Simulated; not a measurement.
Results of r²SCAN (plane waves, PAW) for HgS (P3₂21, No. 154).

Numerical settings: plane-wave cutoff 560 eV, 12×12×4 k mesh (along the axes of the cell as run), Fermi–Dirac smearing 0.01 eV, scalar-relativistic PAW data made under PBE.

The cell is scaled about its equilibrium volume:

Shape and atoms are relaxed at each volume.

```
V (Å³/atom)  P (GPa)  direct gap at Γ (eV)  smallest gap on the k mesh (eV)  c (Å)
-----------  -------  --------------------  -------------------------------  -----
24.323          0.82                 1.811                            1.774  9.571
24.830          0.38                 1.885                            1.849  9.611
25.337          0.01                 1.955                            1.919  9.638
25.844         -0.30                 2.020                            1.983  9.668
26.350         -0.56                 2.081                            2.043  9.701
```

A straight line through the gaps at Γ against ln V gives a volume deformation potential dE_g(Γ)/d ln V of 3.4 eV: the gap at Γ narrows under compression.

Note: the volume lies 8 % above that of the published cell; the bulk modulus comes from volumes at which shape and atoms were relaxed.

Spin–orbit coupling is not included.

The program is a first-principles code.
